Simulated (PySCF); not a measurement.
These are PBE-D3(BJ)/def2-TZVP // PBE-D3(BJ)/def2-SVP (PySCF) values and carry that method's errors. Gas-phase values, no solvent. 

Reference species (SMILES): `CN(C)C` (neutral, multiplicity 1).

The dipole moment comes out as 0.33 D and the HOMO–LUMO gap is 5.10 eV.

Changed species: `c1ccncc1` (free base pyridine; the reference has free base N(CH3)3).

Question: Give the shifts of the dipole moment and HOMO–LUMO gap.

Answer: the dipole moment rises by 1.84 D, to 2.17 D; the HOMO–LUMO gap decreases by 1.06 eV, to 4.04 eV.
